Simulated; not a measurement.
A made-up structure of C4H3 (charge -1), closed shell:

```
atom    x (Å)    y (Å)    z (Å)
  C1  -0.4184   0.4583  -0.1639
  C2   0.3680  -0.3951   0.1247
  C3   0.4944  -1.6130   0.0526
  C4   1.4703  -0.5093   0.6520
  H5  -1.0198   0.0706  -1.0631
  H6  -1.0812   0.5766   0.7749
  H7   0.1866   1.4120  -0.3772
```

It is relaxed with PBE-D4/def2-SVPD and then PBE0-D4/def2-TZVPD. Atoms count as bonded within 1.22 times the sum of their covalent radii (H–H: 0.88 Å). The end point is not checked to be a true minimum.

(1) Does its bonding change? (Judge from chemistry; the calculation decides.)

## Answers

(1) The calculation gives: No: no bond forms or breaks.

Where it ends: The first stage lowers the energy by 4.53 eV in 6 steps. It ends as C₄H₃ ([CH3][C]1[C][C]1), total charge -1:
```json
{"atom": "C1", "x (Å)": "-0.5178", "y (Å)": "0.5656", "z (Å)": "-0.1994"}
{"atom": "C2", "x (Å)": "0.4535", "y (Å)": "-0.4877", "z (Å)": "0.1566"}
{"atom": "C3", "x (Å)": "0.7599", "y (Å)": "-1.8213", "z (Å)": "0.1595"}
{"atom": "C4", "x (Å)": "1.6642", "y (Å)": "-0.7991", "z (Å)": "0.7133"}
{"atom": "H5", "x (Å)": "-1.1427", "y (Å)": "0.2806", "z (Å)": "-1.0569"}
{"atom": "H6", "x (Å)": "-1.1917", "y (Å)": "0.7397", "z (Å)": "0.6480"}
{"atom": "H7", "x (Å)": "-0.0255", "y (Å)": "1.5223", "z (Å)": "-0.4212"}
```

Labels in which every atom is bracketed show which atoms are joined, not bond orders.

For scale, one of the runs: PBE0-D4/def2-TZVPD relaxation, 175 basis functions, launched by `dft run in.yaml --threads 2 --pin off --events-out ev --progress --plain --max-ram 4352MiB`. Hardware: 2 CPU threads of an Arm Neoverse V2, shared host. Wall time about 14 s.
